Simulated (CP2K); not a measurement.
# BNH4 (SMILES BN) at PBE/TZV2P-MOLOPT-PBE-GTH (core potential), part 2 of 2

CP2K 2026.2. The steps go on from the part before.

## (3) The doublet cation at the same level

File run.inp:

```
&GLOBAL
  PROJECT run
  RUN_TYPE ENERGY
  PRINT_LEVEL MEDIUM
&END

&FORCE_EVAL
  METHOD Quickstep
  &DFT
    BASIS_SET_FILE_NAME BASIS_MOLOPT_UZH
    POTENTIAL_FILE_NAME POTENTIAL_UZH
    CHARGE 1
    MULTIPLICITY 2
    UKS T
    &QS
      METHOD GPW
      EPS_DEFAULT 1.0E-10
    &END
    &MGRID
      CUTOFF 400
      REL_CUTOFF 50
      NGRIDS 4
    &END
    &POISSON
      PERIODIC NONE
      POISSON_SOLVER MULTIPOLE
    &END
    &SCF
      SCF_GUESS ATOMIC
      EPS_SCF 1.0E-06
      MAX_SCF 50
      &OT ON
        MINIMIZER DIIS
        PRECONDITIONER FULL_ALL
      &END
      &OUTER_SCF
        EPS_SCF 1.0E-06
        MAX_SCF 5
      &END
    &END
    &XC
      &XC_FUNCTIONAL PBE
      &END
    &END
    &PRINT
      &MOMENTS
        PERIODIC F
        REFERENCE COM
        MAX_MOMENT 1
      &END
      &MO_CUBES
        NLUMO 5
        NHOMO -1
        WRITE_CUBE F
      &END
      &HIRSHFELD OFF
      &END
    &END
  &END
  &SUBSYS
    &CELL
      ABC [angstrom] 8.3 9.7 8.9
      PERIODIC NONE
    &END
    &COORD
      B     -0.128200    -0.679600    -0.025600
      N      0.146100     0.677400     0.010800
      H      0.225800    -1.368000     0.887500
      H     -0.712000    -1.128700    -0.969200
      H     -0.121600     1.313700    -0.720800
      H      0.632000     1.121400     0.771300
    &END
    &TOPOLOGY
      &CENTER_COORDINATES
      &END
    &END
    &KIND B
      BASIS_SET TZV2P-MOLOPT-PBE-GTH-q3
      POTENTIAL GTH-PBE-q3
    &END
    &KIND N
      BASIS_SET TZV2P-MOLOPT-PBE-GTH-q5
      POTENTIAL GTH-PBE-q5
    &END
    &KIND H
      BASIS_SET TZV2P-MOLOPT-PBE-GTH-q1
      POTENTIAL GTH-PBE-q1
    &END
  &END
&END
```

The run is started by

```console
$ OMP_NUM_THREADS=1 cp2k.psmp -i run.inp -o run.out
```

The program printed:

```text
CP2K| version string:                                       CP2K version 2026.2
 CP2K| Input file name                                                   run.inp

 GLOBAL| Basis set file name                                    BASIS_MOLOPT_UZH
 GLOBAL| Potential file name                                       POTENTIAL_UZH
 GLOBAL| Coordinate file name                                      __STD_INPUT__
 GLOBAL| Method name                                                        CP2K
 GLOBAL| Project name                                                        run
 GLOBAL| Run type                                                         ENERGY
 GLOBAL| FFT library                                                       FFTW3
 GLOBAL| Diagonalization library                                       ScaLAPACK
 GLOBAL| Global print level                                               MEDIUM
 GLOBAL| Total number of message passing processes                             1
 GLOBAL| Number of threads for this process                                    1
 GLOBAL| CPU model name                                                  UNKNOWN

 CELL| Volume [angstrom^3]:                                           716.539000
 CELL| Vector a [angstrom]:       8.300     0.000     0.000   |a| =     8.300000
 CELL| Vector b [angstrom]:       0.000     9.700     0.000   |b| =     9.700000
 CELL| Vector c [angstrom]:       0.000     0.000     8.900   |c| =     8.900000
 CELL| Angle (b,c), alpha [degree]:                                    90.000000
 CELL| Angle (a,c), beta  [degree]:                                    90.000000
 CELL| Angle (a,b), gamma [degree]:                                    90.000000
 CELL| Numerically orthorhombic:                                             YES
 CELL| Periodicity                                                          NONE

 GENERATE|  Preliminary Number of Bonds generated:                             0
 GENERATE|  Achieved consistency in connectivity generation.

 PW_GRID| Information for grid number                                          1
 PW_GRID| Cutoff [a.u.]                                                     33.8
 PW_GRID| spherical cutoff:                                                   NO
 PW_GRID|   Bounds   1              0      49                Points:          50
 PW_GRID|   Bounds   2              0      49                Points:          50
 PW_GRID|   Bounds   3              0      49                Points:          50
 PW_GRID| Volume element (a.u.^3)  0.3868E-01     Volume (a.u.^3)      4835.4449
 PW_GRID| Grid span                                                    HALFSPACE

 DFT| Spin unrestricted (spin-polarized) Kohn-Sham calculation               UKS
 DFT| Multiplicity                                                             2
 DFT| Number of spin states                                                    2
 DFT| Charge                                                                   1
 DFT| Self-interaction correction (SIC)                                       NO
 DFT| Cutoffs: density                                              1.000000E-10
 DFT|          gradient                                             1.000000E-10
 DFT|          tau                                                  1.000000E-10
 DFT|          cutoff_smoothing_range                               0.000000E+00
 DFT| XC density smoothing                                                  NONE
 DFT| XC derivatives                                                          PW

 FUNCTIONAL| PBE:

 QS| Method:                                                                 GPW
 QS| Density plane wave grid type                        NON-SPHERICAL FULLSPACE
 QS| Number of grid levels:                                                    4
 QS| Density cutoff [a.u.]:                                                200.0
 QS| Multi grid cutoff [a.u.]: 1) grid level                               200.0
 QS|                           2) grid level                                66.7
 QS|                           3) grid level                                22.2
 QS|                           4) grid level                                 7.4
 QS| Grid level progression factor:                                          3.0
 QS| Relative density cutoff [a.u.]:                                        25.0
 QS| Interaction thresholds: eps_pgf_orb:                                1.0E-05
 QS|                         eps_filter_matrix:                          0.0E+00
 QS|                         eps_core_charge:                            1.0E-12
 QS|                         eps_rho_gspace:                             1.0E-10
 QS|                         eps_rho_rspace:                             1.0E-10
 QS|                         eps_gvg_rspace:                             1.0E-05
 QS|                         eps_ppl:                                    1.0E-02
 QS|                         eps_ppnl:                                   1.0E-07

 ATOMIC KIND INFORMATION

  1. Atomic kind: B                                     Number of atoms:       1

     Orbital Basis Set                                   TZV2P-MOLOPT-PBE-GTH-q3

       Number of orbital shell sets:                                           1
       Number of orbital shells:                                               9
       Number of primitive Cartesian functions:                                5
[... 156 lines left out ...]
  Step     Update method      Time    Convergence         Total energy    Change
[... 1 line left out ...]
  Decoupling Energy:                                               0.0983982143
[... 1 line left out ...]
  Decoupling Energy:                                               0.0918365507
[... 1 line left out ...]
  Decoupling Energy:                                               0.0915135388
[... 1 line left out ...]
  Decoupling Energy:                                               0.0909431727
[... 1 line left out ...]
  Decoupling Energy:                                               0.0908775125
[... 1 line left out ...]
  Decoupling Energy:                                               0.0907853993
[... 1 line left out ...]
  Decoupling Energy:                                               0.0906286901
[... 1 line left out ...]
  Decoupling Energy:                                               0.0906246538
[... 1 line left out ...]
  Decoupling Energy:                                               0.0906079361
[... 1 line left out ...]
  Decoupling Energy:                                               0.0905819505
[... 1 line left out ...]
  Decoupling Energy:                                               0.0905324468
[... 1 line left out ...]
  Decoupling Energy:                                               0.0904728126
[... 1 line left out ...]
  Decoupling Energy:                                               0.0903764553
[... 1 line left out ...]
  Decoupling Energy:                                               0.0903486940
[... 1 line left out ...]
  Decoupling Energy:                                               0.0902782377
[... 1 line left out ...]
  Decoupling Energy:                                               0.0902500645
[... 1 line left out ...]
  Decoupling Energy:                                               0.0902559400
[... 1 line left out ...]
  Decoupling Energy:                                               0.0902270895
[... 1 line left out ...]
  Decoupling Energy:                                               0.0902359378
[... 1 line left out ...]
  Decoupling Energy:                                               0.0902312931
[... 1 line left out ...]
  Decoupling Energy:                                               0.0902315146
[... 1 line left out ...]
  Decoupling Energy:                                               0.0902314704
[... 1 line left out ...]
  Decoupling Energy:                                               0.0902314743
[... 1 line left out ...]
  Decoupling Energy:                                               0.0902315354
[... 1 line left out ...]
  Decoupling Energy:                                               0.0902316130
    25 OT DIIS     0.15E+00    1.3     0.00000117       -14.7632583619 -2.14E-09
  Decoupling Energy:                                               0.0902316647
    26 OT DIIS     0.15E+00    1.3     0.00000062       -14.7632583628 -8.92E-10

  *** SCF run converged in    26 steps ***

  Electronic density on regular grids:        -11.0000000000       -0.0000000000
  Core density on regular grids:               11.9999999989       -0.0000000011
  Total charge density on r-space grids:        0.9999999989
  Total charge density g-space grids:           0.9999999989

  Overlap energy of the core charge distribution:               0.00000460667232
  Self energy of the core charge distribution:                -36.52712645586966
  Core Hamiltonian energy:                                     11.17312188251102
  Hartree energy:                                              15.32144258688371
  Exchange-correlation energy:                                 -4.73070098296838

  Total energy:                                               -14.76325836277098

  outer SCF iter =    1 RMS gradient =   0.62E-06 energy =        -14.7632583628
  outer SCF loop converged in   1 iterations or   26 steps

  Integrated spin density:                                          1.0000000000
  Integrated absolute spin density:                                 1.1119195452
  Ideal and single determinant S**2 :                    0.750000       0.761595

 !-----------------------------------------------------------------------------!
                     Mulliken Population Analysis

 #  Atom  Element  Kind  Atomic population (alpha,beta) Net charge  Spin moment
       1     B        1         1.312546     1.078459     0.608995     0.234087
       2     N        2         2.711731     2.192000     0.096269     0.519731
       3     H        3         0.519371     0.410898     0.069731     0.108472
       4     H        3         0.519167     0.410663     0.070171     0.108504
       5     H        3         0.468591     0.453922     0.077487     0.014669
       6     H        3         0.468595     0.454058     0.077346     0.014537
 # Total charge and spin        6.000000     5.000000     1.000000     1.000000

 !-----------------------------------------------------------------------------!

 ELECTRIC/MAGNETIC MOMENTS
  Reference Point [Bohr]              7.96280900      9.35265159      8.47619676
  Charges
    Electronic=    -11.00000000    Core=    12.00000000    Total=     1.00000000
  Dipoles are based on the traditional operator.
  Dipole moment [Debye]
    X=  0.2041370E+00 Y=  0.1002404E+01 Z=  0.2583013E-01  Total=      1.0233050

  Eigenvalues of the occupied subspace spin            1
 ---------------------------------------------
      -1.13422538     -0.79490328     -0.78165400     -0.65014103
      -0.61879252     -0.58163935
 Fermi Energy [eV] :  -15.827212

  Eigenvalues of the occupied subspace spin            2
 ---------------------------------------------
      -1.10673419     -0.78142962     -0.77029749     -0.63444031
      -0.55929147
 Fermi Energy [eV] :  -15.219095

  Using OT eigensolver for additional unoccupied orbitals spin            1
  Lowest Eigenvalues of the unoccupied subspace spin            1
 -----------------------------------------------------
 WARNING : did not converge in ot_eigensolver
 number of iterations          299  exceeded maximum
 current gradient / target gradient   9.2622069689441257E-004  /    1.0000000000000001E-005
      -0.31524245     -0.21018412     -0.16563495     -0.12898325
      -0.09497187

  Using OT eigensolver for additional unoccupied orbitals spin            2
  Lowest Eigenvalues of the unoccupied subspace spin            2
 -----------------------------------------------------
 WARNING : did not converge in ot_eigensolver
 number of iterations          299  exceeded maximum
 current gradient / target gradient   7.7990899590191622E-004  /    1.0000000000000001E-005
      -0.54980840     -0.29317699     -0.20190895     -0.15883076
      -0.12032109

 HOMO - LUMO gap [eV] :    7.249028
 HOMO - LUMO gap [eV] :    0.258048

 ENERGY| Total FORCE_EVAL ( QS ) energy [hartree]            -14.763258362770976

 MEMORY| Estimated peak process memory [MiB]                                 748

 -------------------------------------------------------------------------------
 ----                             MULTIGRID INFO                            ----
 -------------------------------------------------------------------------------
 count for grid        1:          29737          cutoff [a.u.]          200.00
 count for grid        2:          14541          cutoff [a.u.]           66.67
 count for grid        3:          10482          cutoff [a.u.]           22.22
 count for grid        4:           3815          cutoff [a.u.]            7.41
 total gridlevel count  :          58575

 -------------------------------------------------------------------------------
 -                                                                             -
 -                                T I M I N G                                  -
 -                                                                             -
 -------------------------------------------------------------------------------
 SUBROUTINE                       CALLS  ASD         SELF TIME        TOTAL TIME
                                MAXIMUM       AVERAGE  MAXIMUM  AVERAGE  MAXIMUM
 CP2K                                 1  1.0    0.109    0.109   38.871   38.871
 qs_energies                          1  2.0    0.000    0.000   38.473   38.473
 scf_env_do_scf                       1  3.0    0.000    0.000   35.320   35.320
 scf_env_do_scf_inner_loop           26  4.0    0.002    0.002   34.055   34.055
 qs_ks_update_qs_env                 27  5.0    0.000    0.000   29.196   29.196
 rebuild_ks_matrix                   26  6.0    0.000    0.000   29.193   29.193
 qs_ks_build_kohn_sham_matrix        26  7.0    0.003    0.003   29.193   29.193
 qs_vxc_create                       26  8.0    0.000    0.000   22.912   22.912
 xc_vxc_pw_create                    26  9.0    0.328    0.328   22.912   22.912
 fft_wrap_pw1pw2                    869 10.4    0.015    0.015   19.920   19.920
 fft_wrap_pw1pw2_200                551 11.9    0.121    0.121   19.206   19.206
 xc_rho_set_and_dset_create          26 10.0    0.331    0.331   13.517   13.517
 xc_pw_derive                       312 11.0    0.003    0.003   12.025   12.025
 fft3d_s                            870 12.3   11.819   11.819   11.830   11.830
 xc_pw_divergence                    52 10.0    0.001    0.001    8.853    8.853
 -------------------------------------------------------------------------------

 -------------------------------------------------------------------------------
```

It took 39 s on 1 thread of Arm Neoverse V1, shared host; peak memory 0.73 GiB.

## (4) What came out

The summary covers parts 1 to 2.

Level: PBE/TZV2P-MOLOPT-PBE-GTH (core potential).

| quantity | value |
| --- | --- |
| singlet BNH4: total energy | -15.17335 Eh |
| singlet BNH4: dipole moment | 2.00 D |
| singlet BNH4: HOMO energy | -7.30 eV |
| singlet BNH4: LUMO energy | -0.70 eV |
| singlet BNH4: HOMO–LUMO gap | 6.60 eV |
| doublet cation: total energy | -14.76326 Eh |
| doublet cation: HOMO energy (highest over α and β) | -15.22 eV |
| doublet cation: LUMO energy (lowest over α and β) | -14.96 eV |
| doublet cation: ⟨S²⟩ | 0.762 |
| vertical ionisation energy (to the doublet cation) | 11.159 eV |

Removing an electron at fixed nuclei costs 11.16 eV (1077 kJ/mol). The negative HOMO energy of the first species, 7.30 eV, lies 3.86 eV below that difference.
